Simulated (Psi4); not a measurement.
# C4H6 (SMILES C1C2CC12): MP2/cc-pVTZ (density fitting, density fitting for correlation, sweep point 3)

Aim: the energy of C4H6. 

The calculation is run with Psi4 1.11.

### 1 The system as given

The species is C4H6 (10 atoms), typed as a singlet with charge 0. As SMILES, `C1C2CC12`. Geometry: relaxed at GFN2-xTB.

Bond lengths: C1–C2 1.495 Å, C2–C3 1.495 Å, C1–C4 1.496 Å, C2–C4 1.481 Å, C3–C4 1.495 Å, C1–H5 1.083 Å, C1–H6 1.085 Å, C2–H7 1.068 Å, C3–H8 1.085 Å, C3–H9 1.083 Å, C4–H10 1.068 Å. Some angles: C1–C2–C3 96.1°, C1–C2–C4 60.3°, C3–C2–C4 60.3°, C2–C1–C4 59.4°, C2–C3–C4 59.4°, C1–C4–C2 60.3°, C1–C4–C3 96.1°, C2–C4–C3 60.3°, C1–C2–H7 131.9°, C3–C2–H7 131.9°.

### 2 The energy at MP2/cc-pVTZ (density fitting, density fitting for correlation, sweep point 3)

Input file c4h6.inp:

```
memory 1600 mb

molecule {
  0 1
  C     -0.491850     0.911690    -0.503630
  C     -0.461320    -0.577550    -0.373820
  C      0.233560    -0.608190     0.949440
  C      0.783910     0.200730    -0.181520
  H     -0.600770     1.332410    -1.495810
  H     -0.976860     1.495450     0.271200
  H     -0.769860    -1.357490    -1.035680
  H     -0.217910    -0.095530     1.791930
  H      0.756220    -1.516240     1.224690
  H      1.744870     0.214720    -0.646800
  symmetry c1
}

set basis cc-pVTZ
set scf_type df
set num_frozen_docc 4
set scf_initial_accelerator none

E = energy('mp2')
```

On the command line:

```sh
$ psi4 -i c4h6.inp -o c4h6.out -n 1
```

c4h6.out:

```text
Psi4 1.11 release

   => Loading Basis Set <=

    Name: CC-PVTZ
    Role: ORBITAL
    Keyword: BASIS

         ---------------------------------------------------------
                                   SCF
                              RHF Reference
                        1 Threads,   1525 MiB Core
         ---------------------------------------------------------

  ==> Geometry <==

    Molecular point group: c1
    Full point group: C1

    Geometry (in Angstrom), charge = 0, multiplicity = 1:

[... 92 lines left out ...]
                           Total Energy        Delta E     RMS |[F,P]|
[... 3 lines left out ...]
   @DF-RHF iter   2:  -154.89881318451845   -8.75584e-02   1.10520e-03 DIIS
[... 2 lines left out ...]
   @DF-RHF iter   5:  -154.92443610208232   -3.23841e-05   1.10102e-05 DIIS
[... 2 lines left out ...]
   @DF-RHF iter   8:  -154.92443981863698   -1.11604e-08   1.01948e-07 DIIS
[... 2 lines left out ...]
  Energy and wave function converged.
[... 32 lines left out ...]
    Nuclear Repulsion Energy =            116.9057898455380382
[... 2 lines left out ...]
    Total Energy =                       -154.9244398193242489
[... 16 lines left out ...]
 Dipole Z            :         -0.4099551            0.2279819           -0.1819733
[... 40 lines left out ...]
	-----------------------------------------------------------
	 ==================> DF-MP2 Energies <====================
	-----------------------------------------------------------
	 Reference Energy          =    -154.9244398193242489 [Eh]
	 Singles Energy            =      -0.0000000000000000 [Eh]
	 Same-Spin Energy          =      -0.1580214664887053 [Eh]
	 Opposite-Spin Energy      =      -0.5098848316818455 [Eh]
	 Correlation Energy        =      -0.6679062981705508 [Eh]
	 Total Energy              =    -155.5923461174947988 [Eh]
	-----------------------------------------------------------
	 ================> DF-SCS-MP2 Energies <==================
	-----------------------------------------------------------
	 SCS Same-Spin Scale       =       0.3333333333333333 [-]
	 SCS Opposite-Spin Scale   =       1.2000000000000000 [-]
	 SCS Same-Spin Energy      =      -0.0526738221629018 [Eh]
	 SCS Opposite-Spin Energy  =      -0.6118617980182146 [Eh]
	 SCS Correlation Energy    =      -0.6645356201811163 [Eh]
	 SCS Total Energy          =    -155.5889754395053615 [Eh]
	-----------------------------------------------------------

	total time  =          2 seconds =       0.03 minutes

    Psi4 run time: 0:00:04.62
```

Wall time 6.3 s (1 thread of Intel Xeon Platinum 8259CL at 2.50GHz (Skylake/Cascade Lake), shared host); peak memory 0.4 GiB.

### 3 Summary of results

Level: MP2/cc-pVTZ (density fitting, density fitting for correlation, sweep point 3), 4 core orbitals frozen.

| quantity | value |
| --- | --- |
| total energy | -155.59235 Eh |
| HOMO energy (Hartree–Fock orbitals) | -9.82 eV |
| LUMO energy (Hartree–Fock orbitals) | 4.19 eV |
| HOMO–LUMO gap (Hartree–Fock orbitals) | 14.02 eV |
| correlation energy (4 core orbitals frozen) | -667.9 mEh |
